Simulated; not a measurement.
Born–Oppenheimer molecular dynamics of H6OSi2 (9 atoms, charge 0, multiplicity 1). It starts at the highest image of a converged band. Of that band: A structure lower than the first end lies on the path between it and the top, so the climb from that side starts below the end, which may itself be a saddle point or a shallow side well. Neighbouring images differ by up to 3.2 eV, so the band resolves the path poorly. A vibrational analysis at the climbing image gives one clearly imaginary mode, 1392i cm⁻¹, and a faint second one (23i cm⁻¹) that may be numerical noise or a soft torsion: probably a first-order saddle point.

Method: RKS BHLYP-D4/def2-SVP.

- ensemble: NVE (velocity Verlet)
- time step: 0.5 fs
- steps asked: 200
- starting velocities drawn for: 100 K
- seed: 2616

First frame:

```xyz
9
Properties=species:S:1:pos:R:3
Si 0.435 -0.069 -0.457
H 0.092 0.004 1.210
H 1.080 0.485 0.792
O -0.764 0.876 -1.082
Si -2.326 1.401 -1.027
H -3.049 0.722 0.074
H -2.346 2.862 -0.796
H -2.989 1.101 -2.314
H -0.030 -1.449 -0.197
```

Q: What does the run give?

A: All steps were run.

```yaml
steps_done: 200
time_covered: 100 fs
mean_temperature_over_the_second_half: 861 K
spread_of_the_potential_energy_over_the_second_half: 6.1 meV per atom
mean_potential_energy_of_the_second_half_above_the_start: -76.6 meV per atom
```

The conserved energy stayed within 0.25 meV per atom of its start (net change 0.092 meV per atom), so the integration is sound. The kinetic energy rose, since the run started high on the potential surface and went downhill. It ends in pieces (H2 + H4OSi2), so much of that is their flight and rotation, not heat. A run of 0.1 ps of so small a system gives no equilibrium averages. The orbitals stay closed-shell, which can raise the energy where a bond breaks towards radicals; this wasn't checked here.

Q: What happens to the structure?

A: Between its relaxed ends the band would form H2–H3 and break Si1–H2, Si1–H3. These pairs go: H2–H3 1.18 → 0.82 Å, Si1–H2 1.70 → 7.84 Å, Si1–H3 1.51 → 8.19 Å. In the last frame they stand as after the step (other bonds may differ from the relaxed reactants and products). It ends as H2 + H4OSi2. Pairs count as bonded within 1.25 times the sum of covalent radii (0.12 Å more for H–H). This is one draw of velocities; another would differ in detail.

Q: How do temperature and energy run in time?

A: 
```json
{"time (fs)": "0", "T (K)": "100", "potential energy less start (eV)": "0.000", "conserved less start (meV/atom)": "0.00"}
{"time (fs)": "8", "T (K)": "31", "potential energy less start (eV)": "0.063", "conserved less start (meV/atom)": "0.02"}
{"time (fs)": "16", "T (K)": "202", "potential energy less start (eV)": "-0.092", "conserved less start (meV/atom)": "0.03"}
{"time (fs)": "24", "T (K)": "791", "potential energy less start (eV)": "-0.625", "conserved less start (meV/atom)": "0.00"}
{"time (fs)": "32", "T (K)": "951", "potential energy less start (eV)": "-0.770", "conserved less start (meV/atom)": "0.01"}
{"time (fs)": "40", "T (K)": "866", "potential energy less start (eV)": "-0.692", "conserved less start (meV/atom)": "0.08"}
{"time (fs)": "48", "T (K)": "930", "potential energy less start (eV)": "-0.750", "conserved less start (meV/atom)": "0.10"}
{"time (fs)": "56", "T (K)": "795", "potential energy less start (eV)": "-0.628", "conserved less start (meV/atom)": "0.10"}
{"time (fs)": "64", "T (K)": "941", "potential energy less start (eV)": "-0.761", "conserved less start (meV/atom)": "-0.02"}
{"time (fs)": "72", "T (K)": "829", "potential energy less start (eV)": "-0.661", "conserved less start (meV/atom)": "-0.13"}
{"time (fs)": "80", "T (K)": "932", "potential energy less start (eV)": "-0.755", "conserved less start (meV/atom)": "-0.24"}
{"time (fs)": "88", "T (K)": "859", "potential energy less start (eV)": "-0.688", "conserved less start (meV/atom)": "-0.16"}
{"time (fs)": "96", "T (K)": "805", "potential energy less start (eV)": "-0.637", "conserved less start (meV/atom)": "0.07"}
```

The run took 7.6 min on 1 thread of Arm Neoverse V1 (shared host), peak memory 0.17 GiB.
